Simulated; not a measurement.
# BH3O2: vertical spin-state energies in Python

Which spin state of BH3O2 lies lowest at this geometry? Aim: vertical spin-state energies, for BH3O2, run from a script. SMILES: OBO.

Computed with an electronic-structure code through its Python package. Level of theory: Hartree-Fock/6-31G*.

### Step 1. Starting point

Bond lengths: O1–B2 1.427 Å, B2–O3 1.437 Å, O1–H4 1.017 Å, B2–H5 1.196 Å, O3–H6 1.000 Å. Angles: O1–B2–O3 118.6°, O1–B2–H5 120.3°, O3–B2–H5 121.0°, B2–O1–H4 99.6°, B2–O3–H6 106.4°.

No structure file is read: the coordinates are typed or built in the script.

### Step 2. The code

Contents of spin_bh3o2.py:

```python
import dft as az

GEOMETRY = '''
O    -1.00250   -0.74050   -0.53670
B     0.28350   -0.16210   -0.31770
O     0.83880   -0.20340    1.00660
H    -1.58330    0.08430   -0.40540
H     0.90520    0.29190   -1.23260
H     0.60040    0.66570    1.43960
'''


def main() -> None:
    system = az.Crystal.molecule()
    for line in GEOMETRY.strip().splitlines():
        symbol, *xyz = line.split()
        system = system.atom(symbol, [float(v) for v in xyz])

    base = (
        system.calculation()
        .basis(gaussian='6-31G*')
        .functional('hf')
    )
    found = {}
    for unpaired in [0, 2]:
        r = base.spin('collinear', total=unpaired).run(threads=1, backend='cpu').report
        s = unpaired / 2
        found[unpaired] = r['free_energy_ev']
        print(f'2S+1 = {unpaired + 1}: E = {found[unpaired]:.5f} eV, <S^2> = {abs(r["mean_field"]["state"]["spin_squared"]):.3f} (pure state {s * (s + 1):.2f})')
    lowest = min(found, key=found.get)
    for unpaired, e in found.items():
        print(f'multiplicity {unpaired + 1}: {23.060548 * (e - found[lowest]):.1f} kcal/mol above the lowest')


if __name__ == '__main__':
    main()
```

### Step 3. What the engine is handed

The package turns the script's settings into the engine's input (first run):

```yaml
crystal:
  periodic: [false, false, false]
  atoms:
    - { symbol: O, position_ang: [-1.0025, -0.7405, -0.5367] }
    - { symbol: B, position_ang: [0.2835, -0.1621, -0.3177] }
    - { symbol: O, position_ang: [0.8388, -0.2034, 1.0066] }
    - { symbol: H, position_ang: [-1.5833, 0.0843, -0.4054] }
    - { symbol: H, position_ang: [0.9052, 0.2919, -1.2326] }
    - { symbol: H, position_ang: [0.6004, 0.6657, 1.4396] }
basis:
  gaussian:
    orbitals: "6-31G*"
hamiltonian:
  xc: hf
magnetization:
  spin_polarized: true
  initial_magnetization: 0.0
```

### Step 4. Running it

On the command line:

```sh
> python spin_bh3o2.py
```

What it wrote:

```text
2S+1 = 1: E = -4794.56266 eV, <S^2> = 0.000 (pure state 0.00)
2S+1 = 3: E = -4788.64740 eV, <S^2> = 2.017 (pure state 2.00)
multiplicity 1: 0.0 kcal/mol above the lowest
multiplicity 3: 136.4 kcal/mol above the lowest
```

Wall time 1.5 s (1 thread of INTEL XEON PLATINUM 8581C at 2.10GHz (Emerald Rapids), shared host); peak memory 0.16 GiB.

### Step 5. What changed from run to run

The engine's inputs for the other runs:

Run 2, against run 1:

```diff
@@ -17 +17 @@
-  initial_magnetization: 0.0
+  initial_magnetization: 2.0
```

### Step 6. The engine's runs

The 2 runs, in the order started:

```tsv
run	2S+1	energy from run 1 (eV)	<S²>	SCF cycles	CPU time (s)
1	1	0.0000	0.00	12	0.19
2	3	5.9153	2.02	172	0.92
```

### Step 7. Outcome

| quantity | value |
| --- | --- |
| runs compared | 2 |
| lowest | run 1 (2S+1 = 1) |
| next above it by | 5.915 eV |

What this shows: In order: multiplicity 1 (+0.00 eV) and multiplicity 3 (+5.92 eV), all at the one geometry. Caveats:
- The geometry is a force-field or estimated start, not a minimum of this method, and the basis set is short of its limit. All parts are taken at fixed geometry, without zero-point energy.
